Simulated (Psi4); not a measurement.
# C3H5FO (SMILES CC1(F)CO1): a chain of runs

Aim: a series of 10 runs (PBE-D4/def2-SVP, PBE0-D4/def2-TZVP, PBE-D4/def2-TZVPP, r2SCAN-D4/def2-TZVPP, B3LYP-D4/def2-TZVPP, PBE0-D4/def2-TZVPP, wB97M-V/def2-TZVPP, CCSD(T)/def2-TZVPP, and more) of C3H5FO. 

Program for the calculation: Psi4 1.11.

### 1 The structure to begin with

The species is C3H5FO (10 atoms), meant as a singlet with charge 0. SMILES: `CC1(F)CO1`. Geometry: relaxed at GFN2-xTB, rattled. The run starts from this shape.

Bond lengths: C1–C2 1.558 Å, C2–F3 1.371 Å, C2–C4 1.491 Å, C2–O5 1.280 Å, C4–O5 1.400 Å, C1–H6 1.057 Å, C1–H7 1.060 Å, C1–H8 1.121 Å, C4–H9 1.053 Å, C4–H10 1.107 Å. Some angles: C1–C2–F3 110.0°, C1–C2–C4 121.9°, C1–C2–O5 124.9°, F3–C2–C4 113.0°, F3–C2–O5 118.4°, C4–C2–O5 60.1°, C2–C4–O5 52.5°, C2–O5–C4 67.4°, C2–C1–H6 106.9°, C2–C1–H7 112.5°.

### 2 A structure relaxation at PBE-D4/def2-SVP (density fitting) (run 1)

c3h5fo.dat

```
memory 5500 MB

molecule system {
  0 1
  C     -0.850458    -0.992357     0.045771
  C      0.246950    -0.007334    -0.456372
  F      1.251674    -0.702133    -1.078965
  C      0.751477     1.109726     0.391917
  O      0.037286     1.205344    -0.808021
  H     -1.607419    -0.405920     0.493139
  H     -0.462103    -1.738947     0.690072
  H     -1.235903    -1.465259    -0.894901
  H      0.191348     1.390561     1.238603
  H      1.801705     1.458227     0.363469
  units angstrom
  symmetry c1
}

set globals {
  basis                   def2-SVP
  scf_type                df
  geom_maxiter            60
  max_force_g_convergence 0.0005
}

E, wfn = optimize("pbe-d4", return_wfn=True)
```

Command:

```bash
psi4 c3h5fo.dat c3h5fo.out -n 2
```

c3h5fo.out:

```text
Psi4 1.11 release

gradient() will perform analytic gradient computation.

   => Loading Basis Set <=

    Name: DEF2-SVP
    Role: ORBITAL
    Keyword: BASIS

   => PBE-D4(BJ,EEQ)ATM: Empirical Dispersion <=

        a1 =       0.385750
        a2 =       4.806885
       alp =      16.000000
        s6 =       1.000000
        s8 =       0.959481
        s9 =       1.000000
        ga =       3.000000
        gc =       2.000000
        wf =       6.000000

         ---------------------------------------------------------
                                   SCF
                              RKS Reference
                        2 Threads,   5245 MiB Core
         ---------------------------------------------------------

  ==> Geometry <==

    Molecular point group: c1
    Full point group: C1

    Geometry (in Angstrom), charge = 0, multiplicity = 1:

       Center              X                  Y                   Z               Mass
    ------------   -----------------  -----------------  -----------------  -----------------
         C           -1.177018338619    -1.077755979878     0.463249006038    12.000000000000
         C           -0.079610338619    -0.092732979878    -0.038893993962    12.000000000000
         F            0.925113661381    -0.787531979878    -0.661486993962    18.998403162730
[... 6 lines of this table left out ...]
         H            1.475144661381     1.372828020122     0.780947006038     1.007825032230

  Running in c1 symmetry.

  Rotational constants: A =      0.24319  B =      0.18990  C =      0.13707 [cm^-1]
  Rotational constants: A =   7290.73217  B =   5692.91904  C =   4109.40320 [MHz]
  Nuclear repulsion =  187.412633935918990

  Charge       = 0
  Multiplicity = 1
  Electrons    = 40
  Nalpha       = 20
  Nbeta        = 20

  ==> Algorithm <==

  SCF Algorithm Type is DF.
  DIIS enabled.
  MOM disabled.
  Fractional occupation disabled.
  Guess Type is SAD.
  Energy threshold   = 1.00e-08
  Density threshold  = 1.00e-08
  Integral threshold = 1.00e-12

  ==> Primary Basis <==

  Basis Set: DEF2-SVP
    Blend: DEF2-SVP
    Number of shells: 45
    Number of basis functions: 95
    Number of Cartesian functions: 100
    Spherical Harmonics?: true
    Max angular momentum: 2

  ==> DFT Potential <==

   => LibXC <=

    Version 7.1.2

   => Composite Functional: PBE-D4BJEEQATM <=

    PBE GGA Exchange-Correlation Functional

    Deriv               =              1
    GGA                 =           TRUE
    Meta                =          FALSE

    Exchange Hybrid     =          FALSE
    MP2 Hybrid          =          FALSE

   => Exchange Functionals <=

    1.0000     XC_GGA_X_PBE

   => Correlation Functionals <=

    1.0000     XC_GGA_C_PBE

   => LibXC Density Thresholds  <==

    XC_GGA_C_PBE:  1.00E-12
    XC_GGA_X_PBE:  1.00E-15

   => Molecular Quadrature <=

    Radial Scheme          =       TREUTLER
    Pruning Scheme         =           NONE
    Nuclear Scheme         =       TREUTLER

    Blocking Scheme        =         OCTREE
    BS radius alpha        =              1
    Pruning alpha          =              1
    Radial Points          =             75
    Spherical Points       =            302
    Total Points           =         213984
    Total Blocks           =           1649
    Max Points             =            256
    Max Functions          =             94
    Weights Tolerance      =       1.00E-15

   => Loading Basis Set <=

    Name: (DEF2-SVP AUX)
    Role: JKFIT
    Keyword: DF_BASIS_SCF

  ==> Integral Setup <==

  DFHelper Memory: AOs need 0.035 GiB; user supplied 3.358 GiB.
  SCF_SUBTYPE=INCORE selected. In-core MEM_DF algorithm will be used.
  Using in-core AOs.

  ==> MemDFJK: Density-Fitted J/K Matrices <==

    J tasked:                   Yes
    K tasked:                    No
    wK tasked:                   No
    Memory [MiB]:              3438
    Algorithm:                 Core
    Schwarz Cutoff:           1E-12
    Mask sparsity (%):       0.2216
    Fitting Condition:        1E-10

   => Auxiliary Basis Set <=

  Basis Set: (DEF2-SVP AUX)
    Blend: DEF2-UNIVERSAL-JKFIT
    Number of shells: 155
    Number of basis functions: 469
    Number of Cartesian functions: 553
    Spherical Harmonics?: true
    Max angular momentum: 4

  Cached 100.0% of DFT collocation blocks in 0.484 [GiB].

  Minimum eigenvalue in the overlap matrix is 2.2460460701E-03.
  Reciprocal condition number of the overlap matrix is 3.8839205511E-04.
    Using symmetric orthogonalization.

  ==> Pre-Iterations <==

  SCF Guess: Superposition of Atomic Densities via on-the-fly atomic UHF (no occupation information).

   -------------------------
    Irrep   Nso     Nmo
   -------------------------
     A         95      95
   -------------------------
    Total      95      95
   -------------------------

  ==> Iterations <==

                           Total Energy        Delta E     RMS |[F,P]|

[... 1 line left out ...]
   @DF-RKS iter   1:  -291.44750199889290    1.87783e-01   8.63107e-03 ADIIS/DIIS
[... 4 lines left out ...]
   @DF-RKS iter   6:  -291.79337250947270   -1.03549e-04   6.42398e-05 DIIS
[... 4 lines left out ...]
   @DF-RKS iter  11:  -291.79338958069781   -9.73671e-10   6.60338e-08 DIIS
[... 39 lines left out ...]
    Nuclear Repulsion Energy =            187.4126339359189899
[... 4 lines left out ...]
    VV10 Nonlocal Energy =                  0.0000000000000000
[... 91 lines left out ...]
    Weights Tolerance      =       1.00E-15
[... 137 lines left out ...]
    Weights Tolerance      =       1.00E-15
[... 55 lines left out ...]
   @DF-RKS iter   3:  -291.81219643570336   -1.61139e-02   1.81105e-04 ADIIS/DIIS
[... 4 lines left out ...]
   @DF-RKS iter   8:  -291.81231825604067   -1.63317e-09   1.81421e-07 DIIS
[... 10 lines left out ...]
    Final Occupation by Irrep:
[... 12 lines left out ...]
    DFT Exchange-Correlation Energy =     -36.8138974661021408
[... 18 lines left out ...]
 Dipole Y            :          0.2153091           -0.3191883           -0.1038792
[... 98 lines left out ...]
	   Step    Total Energy     Delta E     Max Force     RMS Force      Max Disp      RMS Disp
[... 111 lines left out ...]
   @DF-RKS iter   1:  -291.81395202031570   -1.49355e-02   6.19342e-04 ADIIS/DIIS
[... 4 lines left out ...]
   @DF-RKS iter   6:  -291.81540917759196   -8.13251e-08   2.17974e-06 DIIS
[... 4 lines left out ...]
  Energy and wave function converged.
[... 18 lines left out ...]
    Two-Electron Energy =                 326.4933220520752002
[... 18 lines left out ...]
 Dipole X            :          3.4291741           -3.6488491           -0.2196750
[... 94 lines left out ...]
	Measures of convergence in internal coordinates in au.
[... 109 lines left out ...]
   @DF-RKS iter   0:  -291.80659357748317   -2.91807e+02   7.74603e-04
[... 4 lines left out ...]
   @DF-RKS iter   5:  -291.81596790593767   -9.25757e-07   3.27056e-06 DIIS
[... 4 lines left out ...]
   @DF-RKS iter  10:  -291.81596794357978   -2.27374e-13   4.03045e-09 DIIS
[... 18 lines left out ...]
    One-Electron Energy =                -766.0507016039038035
[... 4 lines left out ...]
    Total Energy =                       -291.8159679435797784
[... 107 lines left out ...]
	                                 ==> Convergence Check <==
[... 98 lines left out ...]
                           Total Energy        Delta E     RMS |[F,P]|
[... 5 lines left out ...]
   @DF-RKS iter   4:  -291.81611363184783   -1.93981e-06   9.16573e-06 DIIS
[... 4 lines left out ...]
   @DF-RKS iter   9:  -291.81611391857683   -3.18323e-12   6.76104e-09 DIIS
[... 18 lines left out ...]
    One-Electron Energy =                -766.0460849971799462
[... 4 lines left out ...]
    Total Energy =                       -291.8161139185768320
[... 107 lines left out ...]
	                                 ==> Convergence Check <==
[... 98 lines left out ...]
                           Total Energy        Delta E     RMS |[F,P]|
[... 5 lines left out ...]
   @DF-RKS iter   4:  -291.81615377541891   -7.58340e-07   6.99362e-06 DIIS
[... 4 lines left out ...]
   @DF-RKS iter   9:  -291.81615393588561   -1.19371e-12   3.30003e-09 DIIS
[... 18 lines left out ...]
    One-Electron Energy =                -766.0720612608801048
[... 4 lines left out ...]
    Total Energy =                       -291.8161539358856089
[... 107 lines left out ...]
	                                 ==> Convergence Check <==
[... 98 lines left out ...]
                           Total Energy        Delta E     RMS |[F,P]|
[... 5 lines left out ...]
   @DF-RKS iter   4:  -291.81616320179046   -2.32110e-07   3.53525e-06 DIIS
[... 4 lines left out ...]
  Energy and wave function converged.
[... 19 lines left out ...]
    Virtual:

      21A      0.042225    22A      0.045940    23A      0.069683
      24A      0.073133    25A      0.092417    26A      0.112080
      27A      0.134950    28A      0.152073    29A      0.183634
[... 21 lines of this table left out ...]
      93A      3.334883    94A      3.391128    95A      3.694859

    Final Occupation by Irrep:
              A
    DOCC [    20 ]
    NA   [    20 ]
    NB   [    20 ]

  @DF-RKS Final Energy:  -291.81616324349227

   => Energetics <=

    Nuclear Repulsion Energy =            184.8161745997418848
    One-Electron Energy =                -766.0979322722598681
    Two-Electron Energy =                 326.2665190199627432
    DFT Exchange-Correlation Energy =     -36.7952788389212628
    Empirical Dispersion Energy =          -0.0056457520157534
    VV10 Nonlocal Energy =                  0.0000000000000000
    Total Energy =                       -291.8161632434922694

Computation Completed

Properties will be evaluated at   0.000000,   0.000000,   0.000000 [a0]

Properties computed using the SCF density matrix

 Multipole Moments:

 ------------------------------------------------------------------------------------
     Multipole            Electronic (a.u.)      Nuclear  (a.u.)        Total (a.u.)
 ------------------------------------------------------------------------------------

 L = 1.  Multiply by 2.5417464519 to convert [e a0] to [Debye]
 Dipole X            :          3.5658116           -3.7950390           -0.2292273
 Dipole Y            :          0.0761526           -0.2335012           -0.1573485
 Dipole Z            :         -3.4943281            4.2851313            0.7908032
 Magnitude           :                                                    0.8382562

 ------------------------------------------------------------------------------------

	total time  =          2 seconds =       0.03 minutes

         ------------------------------------------------------------
                                   SCF GRAD
         ------------------------------------------------------------

  ==> Geometry <==

    Molecular point group: c1
    Full point group: C1

    Geometry (in Angstrom), charge = 0, multiplicity = 1:

       Center              X                  Y                   Z               Mass
    ------------   -----------------  -----------------  -----------------  -----------------
         C           -1.166334769806    -1.050981815464     0.422615279356    12.000000000000
         C           -0.029716336416    -0.135608802909     0.061607921987    12.000000000000
         F            0.950669396159    -0.810422409573    -0.627157207898    18.998403162730
[... 6 lines of this table left out ...]
         H            1.451030739094     1.366997610303     0.745204669460     1.007825032230

  Nuclear repulsion =  184.816174599741885

   => Molecular Quadrature <=

    Radial Scheme          =       TREUTLER
    Pruning Scheme         =           NONE
    Nuclear Scheme         =       TREUTLER

    Blocking Scheme        =         OCTREE
    BS radius alpha        =              1
    Pruning alpha          =              1
    Radial Points          =             75
    Spherical Points       =            302
    Total Points           =         214085
    Total Blocks           =           1654
    Max Points             =            256
    Max Functions          =             94
    Weights Tolerance      =       1.00E-15

  -Total Gradient:
     Atom            X                  Y                   Z
    ------   -----------------  -----------------  -----------------
       1       -0.000083925739    -0.000081596452     0.000098192010
       2       -0.000215779496     0.000200214085    -0.000159511839
       3        0.000089497480    -0.000009557677    -0.000022947225
[... 6 lines of this table left out ...]
      10       -0.000016396769    -0.000040462534    -0.000120753016

	total time  =          0 seconds =       0.00 minutes

    			-----------------------------------------

    			 OPTKING 3.0: for geometry optimizations

    			        with contributions from

    			-----------------------------------------

	                            ===> Fragment 1 <==

	 Z (Atomic Numbers)          Masses                          Geom
	       6.000000            12.000000         -2.20405329 -1.98606779  0.79862713
	       6.000000            12.000000         -0.05615574 -0.25626350  0.11642210
	       9.000000            18.998403          1.79650479 -1.53147640 -1.18515536
[... 6 lines of this table left out ...]
	       1.000000             1.007825          2.74205070  2.58325110  1.40823273

	 - Coordinate -           - BOHR/RAD -       - ANG/DEG -
	 R(1,2)           =         2.840966           1.503375
	 R(1,6)           =         2.088974           1.105437
	 R(1,7)           =         2.092333           1.107215
[... 46 lines of this table left out ...]
	 D(5,2,4,10)      =        -1.798069        -103.021774

	        --- Internal Coordinate Step in ANG or DEG, aJ/ANG or AJ/DEG ---
	-------------------------------------------------------------------------------
	           Coordinate      Previous         Force          Change          New
	           ----------      --------        ------          ------        ------
	               R(1,2)       1.50337       -0.00011       -0.00007       1.50330
	               R(1,6)       1.10544        0.00058        0.00012       1.10556
	               R(1,7)       1.10722        0.00060        0.00013       1.10735
[... 46 lines of this table left out ...]
	          D(5,2,4,10)    -103.02177       -0.00000       -0.08793    -103.10970
	-------------------------------------------------------------------------------

	                                 ==> Convergence Check <==

	Measures of convergence in internal coordinates in au.

	Criteria marked as inactive (o), active & met (*), and active & unmet ( ).

	----------------------------------------------------------------------------------------------
	   Step    Total Energy     Delta E     Max Force     RMS Force      Max Disp      RMS Disp
	----------------------------------------------------------------------------------------------
	  Convergence Criteria              o    5.00e-04 *             o             o             o
	----------------------------------------------------------------------------------------------
	     7    -291.81616324   -9.31e-06 o    1.71e-04 *    6.05e-05 o    2.92e-03 o    8.95e-04 o  ~
	----------------------------------------------------------------------------------------------

Next Geometry in Ang
	Fragment 1 (Ang)

	    C  -1.1660406322  -1.0508482850   0.4226335203
	    C  -0.0291965770  -0.1359476110   0.0614355878
	    F   0.9507488374  -0.8104149441  -0.6277055479
[... 6 lines of this table left out ...]
	    H   1.4507093538   1.3672927920   0.7456749635

    Final optimized geometry and variables:
    Molecular point group: c1
    Full point group: C1

    Geometry (in Angstrom), charge = 0, multiplicity = 1:

    C           -1.166334769806    -1.050981815464     0.422615279356
    C           -0.029716336416    -0.135608802909     0.061607921987
    F            0.950669396159    -0.810422409573    -0.627157207898
[... 6 lines of this table left out ...]
    H            1.451030739094     1.366997610303     0.745204669460

    Psi4 run time: 0:00:23.21

[set-up sections that repeat, and orbital energies of the middle runs, are left out above]
```

The script printed:

```text
Optimizer: Optimization complete!
```

Run time: 24 s. Hardware: 2 threads of Intel Xeon 6975P-C (Granite Rapids), shared host; peak memory 0.88 GiB.

The path in brief:

```csv
step,energy from the first frame kept (eV),largest force (eV/Å)
0,0.0000,6.0169
1,-0.5151,2.4890
2,-0.5992,0.9112
3,-0.6144,0.4680
4,-0.6184,0.2048
5,-0.6195,0.0951
6,-0.6197,0.0340
```

After the run. Bond lengths: C1–C2 1.503 Å, C2–F3 1.375 Å, C2–C4 1.471 Å, C2–O5 1.394 Å, C4–O5 1.452 Å, C1–H6 1.105 Å, C1–H7 1.107 Å, C1–H8 1.108 Å, C4–H9 1.106 Å, C4–H10 1.106 Å. Some angles: C1–C2–F3 111.1°, C1–C2–C4 126.4°, C1–C2–O5 118.5°, F3–C2–C4 116.7°, F3–C2–O5 113.9°, C4–C2–O5 60.9°, C2–C4–O5 56.9°, C2–O5–C4 62.2°, C2–C1–H6 110.5°, C2–C1–H7 110.5°.

(Continued in part 2 of 2.)
